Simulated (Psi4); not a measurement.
# TPSS/jun-cc-pVTZ (density fitting, sweep point 8) run of PF3 (SMILES FP(F)F)

Aim: the vertical ionisation energy of PF3 at TPSS/jun-cc-pVTZ (density fitting, sweep point 8), from 2 runs. 

The calculation is run with Psi4 1.11.

## (1) The molecule

The species is PF3 (4 atoms), meant as a singlet with charge 0. SMILES: `FP(F)F`. Geometry: relaxed at GFN2-xTB.

Bond lengths: P1–F2 1.597 Å, P1–F3 1.598 Å, P1–F4 1.598 Å. Angles: F2–P1–F3 94.0°, F2–P1–F4 93.9°, F3–P1–F4 94.0°.

## (2) A single-point energy at TPSS/jun-cc-pVTZ (density fitting, sweep point 8)

Input file job.in:

```
memory 1600 mb

molecule system {
  0 1
  P     -0.00874943     0.00961871     1.21375219
  F      2.55039328    -0.05586030    -0.38389786
  F     -1.22546849     2.23034926    -0.43121660
  F     -1.31619425    -2.18410766    -0.39863773
  units au
  symmetry c1
}

set puream true
set scf_type df
set dft_radial_points 99
set dft_spherical_points 590

result = energy("tpss/jun-cc-pVTZ")
```

The run is started by

```console
$ psi4 -i job.in -o job.out -n 1
```

job.out:

```text
[...]
  Running in c1 symmetry.
[...]
  Nuclear repulsion =  189.190298270883147
[...]
  Multiplicity = 1
[...]
  Nalpha       = 21
  Nbeta        = 21
[...]
    Number of basis functions: 160
[...]
   @DF-RKS iter   1:  -641.04556480207975   -1.79394e-01   4.11747e-03 DIIS/ADIIS
[...]
   @DF-RKS iter   8:  -641.16251575463025   -1.35402e-07   3.48675e-07 DIIS
[...]
    Orbital Energies [Eh]
    ---------------------
    Doubly Occupied:
       1A    -76.780993     2A    -24.448635     3A    -24.448384
       4A    -24.448255     5A     -6.518226     6A     -4.699087
       7A     -4.699085     8A     -4.691197     9A     -1.199689
      10A     -1.148321    11A     -1.147958    12A     -0.619839
      13A     -0.505163    14A     -0.505022    15A     -0.473429
      16A     -0.432303    17A     -0.432199    18A     -0.390475
      19A     -0.390287    20A     -0.378672    21A     -0.310503
[...]
  @DF-RKS Final Energy:  -641.16251575463025
   => Energetics <=
    Nuclear Repulsion Energy =            189.1902982708831473
    One-Electron Energy =               -1266.0500700625620993
    Two-Electron Energy =                 490.4255157642633094
    DFT Exchange-Correlation Energy =     -54.7282597272146418
    Empirical Dispersion Energy =           0.0000000000000000
    VV10 Nonlocal Energy =                  0.0000000000000000
    Total Energy =                       -641.1625157546302489
[...]
 Multipole Moments:
 ------------------------------------------------------------------------------------
     Multipole            Electronic (a.u.)      Nuclear  (a.u.)        Total (a.u.)
 ------------------------------------------------------------------------------------
 L = 1.  Multiply by 2.5417464519 to convert [e a0] to [Debye]
 Dipole X            :          0.0006012           -0.0024701           -0.0018689
 Dipole Y            :          0.0023146            0.0027170            0.0050316
 Dipole Z            :          0.2117736            0.3428508            0.5546244
 Magnitude           :                                                    0.5546504
[...]
```

It took 33 s on 1 thread of AMD EPYC 9R14 (Zen 4), shared host; peak memory 1.1 GiB.

## (3) The doublet cation at the same level

Input file calc.inp:

```
memory 1.6 GB

molecule molecule1 {
  1 2
  P     -0.00874943     0.00961871     1.21375219
  F      2.55039328    -0.05586030    -0.38389786
  F     -1.22546849     2.23034926    -0.43121660
  F     -1.31619425    -2.18410766    -0.39863773
  units bohr
  symmetry c1
}

set basis jun-cc-pVTZ
set reference uks
set puream true
set scf_type df
set dft_radial_points 99
set dft_spherical_points 590
set maxiter 150

energy_value, wavefunction = energy('tpss', return_wfn=True)
```

The run is started by

```console
$ psi4 -n 1 calc.inp calc.out
```

calc.out:

```text
[...]
  Running in c1 symmetry.
[...]
  Nuclear repulsion =  189.190298270883147
[...]
  Multiplicity = 2
[...]
  Nalpha       = 21
  Nbeta        = 20
[...]
    Number of basis functions: 160
[...]
   @DF-UKS iter   1:  -640.59860980070857    2.67561e-01   3.68613e-03 ADIIS/DIIS
[...]
   @DF-UKS iter  10:  -640.71378008466411   -2.28314e-08   9.06491e-07 DIIS
[...]
   @S^2 Observed:                7.530673617E-01
[...]
    Orbital Energies [Eh]
    ---------------------
    Alpha Occupied:
       1A    -77.149504     2A    -24.754179     3A    -24.754019
       4A    -24.753916     5A     -6.879021     6A     -5.058765
       7A     -5.058764     8A     -5.058734     9A     -1.493813
      10A     -1.441216    11A     -1.440907    12A     -0.925447
      13A     -0.797216    14A     -0.797100    15A     -0.771317
      16A     -0.716759    17A     -0.716642    18A     -0.672943
      19A     -0.672803    20A     -0.659665    21A     -0.652422
    Alpha Virtual:
      22A     -0.370134    23A     -0.369990    24A     -0.211499
      25A     -0.167377    26A     -0.111874    27A     -0.111854
[...]
  @DF-UKS Final Energy:  -640.71378008466411
   => Energetics <=
    Nuclear Repulsion Energy =            189.1902982708831473
    One-Electron Energy =               -1253.1210942548646017
    Two-Electron Energy =                 477.5476810105134859
    DFT Exchange-Correlation Energy =     -54.3306651111962395
    Empirical Dispersion Energy =           0.0000000000000000
    VV10 Nonlocal Energy =                  0.0000000000000000
    Total Energy =                       -640.7137800846641085
[...]
 Multipole Moments:
 ------------------------------------------------------------------------------------
     Multipole            Electronic (a.u.)      Nuclear  (a.u.)        Total (a.u.)
 ------------------------------------------------------------------------------------
 L = 1.  Multiply by 2.5417464519 to convert [e a0] to [Debye]
 Dipole X            :         -0.0061735           -0.0024701           -0.0086437
 Dipole Y            :          0.0081895            0.0027170            0.0109065
 Dipole Z            :          0.9875655            0.3428508            1.3304163
 Magnitude           :                                                    1.3304891
[...]
```

It took 66 s on 1 thread of AMD EPYC 9R14 (Zen 4), shared host; peak memory 1.1 GiB.

## (4) What came out

At TPSS/jun-cc-pVTZ (density fitting, sweep point 8):

```
                                          quantity          value
                         singlet PF3: total energy  -641.16252 Eh
                        singlet PF3: dipole moment         1.41 D
                          singlet PF3: HOMO energy       -8.45 eV
                          singlet PF3: LUMO energy       -1.69 eV
                        singlet PF3: HOMO–LUMO gap        6.75 eV
                      doublet cation: total energy  -640.71378 Eh
doublet cation: HOMO energy (highest over α and β)      -17.75 eV
 doublet cation: LUMO energy (lowest over α and β)      -15.88 eV
                              doublet cation: ⟨S²⟩          0.753
vertical ionisation energy (to the doublet cation)      12.211 eV
```

In words: Removing an electron at fixed nuclei costs 12.21 eV (282 kcal/mol). The negative HOMO energy of the first species, 8.45 eV, lies 3.76 eV below that difference.
